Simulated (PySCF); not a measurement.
**[C2H4]+ (SMILES [CH2][CH2+]): UCCSD(T)/STO-3G**

Aim: the energy change on altering one bond length of [C2H4]+ at UCCSD(T)/STO-3G, from 2 runs. The job is set up through a Python script.

Program for the calculation: PySCF 2.14.0.

8 further runs of the same task are left out: 8 set aside as unsound or not needed.

## Step 1: The molecule

The species is [C2H4]+ (6 atoms), meant as a doublet with charge +1. As SMILES, `[CH2][CH2+]`. The coordinates come from a GFN2-xTB relaxation. This is one conformer, not always the lowest.

Bond lengths: C1–C2 1.307 Å, C1–H3 1.097 Å, C1–H4 1.098 Å, C2–H5 1.097 Å, C2–H6 1.097 Å. Angles: C1–C2–H5 125.0°, C1–C2–H6 125.1°, C2–C1–H3 125.1°, C2–C1–H4 125.0°, H5–C2–H6 109.9°, H3–C1–H4 109.9°.

## Step 2: A single-point energy at UCCSD(T)/STO-3G

run.py

```python
from pyscf import gto, cc

system = gto.M(
    atom='''
C   -0.161720  -0.630520  -0.058830
C    0.161070   0.630500   0.058990
H   -1.053630  -1.096470   0.377870
H    0.421130  -1.380370  -0.609050
H    0.716390   1.210870  -0.688350
H   -0.083230   1.265990   0.919370
''',
    verbose=3,
    charge=1,
    max_memory=1860,
    spin=1,
    basis='sto-3g',
)

mf = system.UHF()
mf.conv_tol = 1e-10
mf.kernel()
if not mf.converged:
    mf = mf.newton().run(mf.mo_coeff, mf.mo_occ)

mycc = cc.CCSD(mf, frozen=2)
mycc.kernel()
e_t = mycc.ccsd_t()
e_tot = mycc.e_tot + e_t
print(f'total energy: {e_tot:.8f} hartree')
```

Launch:

```console
$ OMP_NUM_THREADS=1 python run.py
```

Log:

```text
converged SCF energy = -76.7759677703009  <S^2> = 0.76008287  2S+1 = 2.0100576
E(UCCSD) = -76.89371011509019  E_corr = -0.1177423447893138
UCCSD(T) correction = -0.00117154259500557
total energy: -76.89488166 hartree
```

Run time: 0.71 s. Hardware: 1 thread of Arm Neoverse V2, shared host; peak memory 0.12 GiB.

## Step 3: The distorted shape

input.py

```python
from pyscf import gto, scf, cc

molecule = gto.M(
    atom='''
C     -0.272797    -0.746608     0.090656
C      0.049993     0.514412     0.208476
H     -1.164707    -1.212558     0.527356
H      0.310053    -1.496458    -0.459564
H      0.716390     1.210870    -0.688350
H     -0.194307     1.149902     1.068856
''',
    max_memory=1860,
    spin=1,
    basis='sto-3g',
    charge=1,
    verbose=3,
)

mf = scf.UHF(molecule)
mf.conv_tol = 1e-10
mf.kernel()
if not mf.converged:
    mf = mf.newton().run(mf.mo_coeff, mf.mo_occ)

mycc = cc.CCSD(mf, frozen=2)
mycc.kernel()
e_t = mycc.ccsd_t()
etot = mycc.e_tot + e_t
print('E(%s) = %.9f' % ('CCSD(T)', etot))
```

Launch:

```console
$ OMP_NUM_THREADS=1 python input.py
```

Log:

```text
converged SCF energy = -76.7497175861668  <S^2> = 0.76167975  2S+1 = 2.0116458
E(UCCSD) = -76.87735615164635  E_corr = -0.1276385654795666
UCCSD(T) correction = -0.00141761049092049
E(CCSD(T)) = -76.878773762
```

Run time: 0.69 s. Hardware: 1 thread of Arm Neoverse V2, shared host; peak memory 0.1 GiB.

## Step 4: Summary of results

At UCCSD(T)/STO-3G, 2 core orbitals frozen:

```
                                                                   quantity         value
                                                  first shape: total energy  -76.89488 Eh
    first shape: HOMO energy (Hartree–Fock orbitals) (highest over α and β)     -19.73 eV
     first shape: LUMO energy (Hartree–Fock orbitals) (lowest over α and β)      -6.31 eV
                   first shape: correlation energy (2 core orbitals frozen)    -118.9 mEh
                                                first shape: (T) correction     -1.17 mEh
                             first shape: ⟨S²⟩ of the reference determinant         0.760
                                                 first shape: T1 diagnostic         0.020
                                              distorted shape: total energy  -76.87877 Eh
distorted shape: HOMO energy (Hartree–Fock orbitals) (highest over α and β)     -19.26 eV
 distorted shape: LUMO energy (Hartree–Fock orbitals) (lowest over α and β)      -6.06 eV
               distorted shape: correlation energy (2 core orbitals frozen)    -129.1 mEh
                                            distorted shape: (T) correction     -1.42 mEh
                         distorted shape: ⟨S²⟩ of the reference determinant         0.762
                                             distorted shape: T1 diagnostic         0.023
          energy change with the C2–H5 bond stretched from 1.097 to 1.317 Å      0.438 eV
```

What this shows: With the C2–H5 bond stretched from 1.097 to 1.317 Å the energy rises by 0.44 eV (42.3 kJ/mol). The first shape isn't relaxed at this level, so the change isn't measured from a minimum. The minimal basis adds a large error of its own. Mulliken charges (first shape) of the mean-field density run from +0.06 on C2 to +0.22 on H3. The triples (first shape) make up 1.0 % of the correlation energy. Mulliken charges (distorted shape) of the mean-field density run from +0.04 on C1 to +0.23 on H5. The triples (distorted shape) make up 1.1 % of the correlation energy.
